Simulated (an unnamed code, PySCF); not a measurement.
Cohesive energy (eV/atom) of 20 elemental solids other than molecular ones, computed with PBE (unnamed code, PySCF; the runs differ in potentials, basis or settings) and with Hartree–Fock (unnamed code, PySCF; the runs differ in potentials, basis or settings). The set holds measured phases with no doubt noted on the run or the magnetic state but for the caveats below. 9 more of the class have both values but aren't in it, for one of these reasons: built or high-temperature cells, doubts on the run or the magnetic state, unlike cells, values of zero, layered or molecular crystals. Solids without a value at one level (not run, failed, or a magnetic order lost), or held back for tests, aren't counted.

All rows, in order of the shift (worked out from unrounded values):

| solid | PBE | Hartree–Fock | shift (eV/atom) |
|---|---|---|---|
| fcc Cu | 3.52 | 0.91 | -2.62 |
| diamond | 7.72 | 5.36 | -2.36 |
| fcc Pb | 2.95 | 0.60 | -2.35 |
| white tin (β-Sn) | 3.13 | 0.92 | -2.21 |
| fcc Au | 3.05 | 1.05 | -2.00 |
| fcc Ag | 2.53 | 0.78 | -1.75 |
| diamond-structure Ge | 3.73 | 2.20 | -1.53 |
| hcp Tl | 2.01 | 0.49 | -1.52 |
| hcp Be | 3.73 | 2.24 | -1.49 |
| α-phase Ga | 2.63 | 1.14 | -1.49 |
| bcc Ba | 1.88 | 0.42 | -1.46 |
| diamond-structure Si | 4.49 | 3.11 | -1.39 |
| grey tin (α-Sn) | 3.17 | 1.81 | -1.36 |
| fcc Sr | 1.61 | 0.46 | -1.15 |
| hcp Mg | 1.50 | 0.42 | -1.08 |
| hcp Zn | 1.11 | 0.04 | -1.06 |
| bcc Li | 1.61 | 0.60 | -1.01 |
| bcc Na | 1.08 | 0.22 | -0.86 |
| bcc K | 0.87 | 0.12 | -0.74 |
| bcc Rb | 0.77 | 0.06 | -0.71 |

The shift from PBE to Hartree–Fock has a median of -1.47 eV/atom, and eight in ten lie between -2.35 eV/atom and -0.85 eV/atom; Hartree–Fock is the larger in 0 of 20.

The unnamed code's runs of these crystals have no spin polarisation.

Spin–orbit coupling is left out, also for the solids with elements from indium on (bcc Ba, white tin (β-Sn), grey tin (α-Sn), hcp Tl, fcc Pb, fcc Au); its size isn't shown.

Free atoms are spin-polarised, in the lowest state found; at levels without +SOC their spin–orbit coupling is left out. The solid named is at each level's own relaxed cell; a reference phase can be a single point on another level's cell. Caveats: the cell is over a tenth larger than the published one (another phase or state, or a fault of the published cell, is possible) (Hartree–Fock: fcc Ag, fcc Cu, bcc Li, bcc K, bcc Ba, fcc Sr and 4 more; PBE: hcp Tl). The unnamed code's density-functional and Hartree–Fock values are scalar-relativistic unless marked +SOC, with PAW data made under PBE.
